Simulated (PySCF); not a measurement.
**One molecule, a ladder of functionals, a line**

Molecule: `Cc1ccns1`, C$_{4}$H$_{5}$NS.

Bonds (- single, = double, # triple, : aromatic): C1-C2 1.491 Å, C2:C3 1.375 Å, C3:C4 1.422 Å, C4:N5 1.312 Å, N5:S6 1.658 Å, S6:C2 1.722 Å. C1 carries H7, H8, H9; C3 carries H10; C4 carries H11.

GIAO shieldings (ppm, equivalent atoms averaged) in PySCF on the PBE0-D3(BJ)/def2-SVP geometry, basis pcSseg-2, gas phase, non-relativistic:

| functional | exact exchange (%) | σ(C3) | σ(C1) |
| --- | --- | --- | --- |
| BLYP | 0 | 45.7 | 159.9 |
| BP86 | 0 | 49.8 | 163.9 |
| PBE | 0 | 49.6 | 164.4 |
| B3LYP | 20 | 49.0 | 164.2 |
| PBE0 | 25 | 53.6 | 169.1 |
| BHandHLYP | 50 | 54.6 | 169.6 |
| HF | 100 | 66.8 | 177.1 |

Task: Fit each shielding as a line in the percentage of exact exchange.

Result: σ(C3) = 47.7 + 0.18 x (rms 1.9 ppm); σ(C1) = 162.9 + 0.14 x (rms 1.8 ppm). The functionals also differ in their semilocal parts, which the line can't hold; Hartree–Fock has no correlation at all.

Task: What does the line predict for mPW1PW91 (25 %), and what does the run give?

Result: σ(C3): 52.2 predicted, 52.8 computed; σ(C1): 166.4 predicted, 168.3 computed ppm.

Cost: 8 timed runs behind this (inputs of 11 atoms) needed 20 to 73 s of wall time each (median 42 s), on one thread (processor not recorded). Among them: HF/pcSseg-2 NMR shielding, 20 s; PBE0/pcSseg-2 NMR shielding, 36 s; BP86/pcSseg-2 NMR shielding, 53 s; PBE/pcSseg-2 NMR shielding, 73 s. The times give a sense of scale, and aren't a controlled comparison.
